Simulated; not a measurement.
`C[S][AlH2]` + `N=C=CF` → `CC(F)=C=N` + `[AlH2][SH]` at 600 K and 1 bar (formal exchange of groups at a C–S bond).

Computed with an electronic-structure code on PBE0-D4/def2-TZVP structures; ΔE is electronic, products minus reactants. CCSD(T)/CBS is the MP2 limit (def2-TZVPP, def2-QZVPP) plus CCSD(T) − MP2 in def2-TZVPP, frozen cores. This one scheme is used for every species. Each species was taken in one conformer, which may not be the lowest.

| species | CCSD(T)/CBS energy (Eh) | H − E (kJ/mol) | S (J/(mol·K)) |
| --- | --- | --- | --- |
| `C[S][AlH2]` | -680.87163 | 186.0 | 379.7 |
| `N=C=CF` | -231.71293 | 134.4 | 325.1 |
| `CC(F)=C=N` | -270.98196 | 221.4 | 378.6 |
| `[AlH2][SH]` | -641.61836 | 94.5 | 317.9 |

H − E and S are ideal-gas, rigid-rotor, harmonic terms from PBE0-D4/def2-TZVP, for one conformer and one mirror image of each species. 1 Eh = 2625.50 kJ/mol, R = 8.31446 J/(mol·K).

Problem. By hand: ΔE, ΔH, ΔS and ΔG.

Solution. ΔE = (-270.98196) + (-641.61836) − (-680.87163) − (-231.71293) = -0.01576 Eh = -41.4 kJ/mol. Δ(H − E) = 221.4 + 94.5 − 186.0 − 134.4 = -4.5, so ΔH = -45.9 kJ/mol. ΔS = 378.6 + 317.9 − 379.7 − 325.1 = -8.3 J/(mol·K). ΔG = -45.9 − 600 × (-8.3)/1000 = -40.9 kJ/mol.

Problem. By hand: the equilibrium constant, and the temperature at which ΔG would vanish if ΔH and ΔS stayed fixed.

Solution. log₁₀ K = −ΔG/(RT ln 10) = 3.6. ΔG = 0 at ΔH/ΔS = 5530 K, far beyond where these terms or the molecules hold.

The number of gas molecules stays the same, so ΔS is small and ΔH decides. A doubt of 5 kJ/mol in ΔE shifts log₁₀ K by 0.4 here. Other conformers and mirror images would add mixing entropy, several J/(mol·K) or more a flexible species. These are equilibria of isolated gas molecules and say nothing of rates. Largest T1 diagnostic: 0.014 (customary marks: 0.02 for closed shells, 0.045 for open ones).

Wall-clock times of runs on species here (5 to 9 atoms): PBE0-D4/def2-TZVPP single point (4 runs), 0.9 to 2.8 s each; MP2/def2-QZVPP single point (3 runs), 5.5 to 24 s each; PBE0-D4/def2-TZVP relaxation (4 runs), 9 to 37 s each; PBE0-D4/def2-TZVP vibrational analysis (4 runs), 27 s to 2.3 min each. They ran on 2 threads of various AMD EPYC, Arm Neoverse and Intel Xeon processors (where recorded). Some hosts were shared with other jobs. The program was a development build.
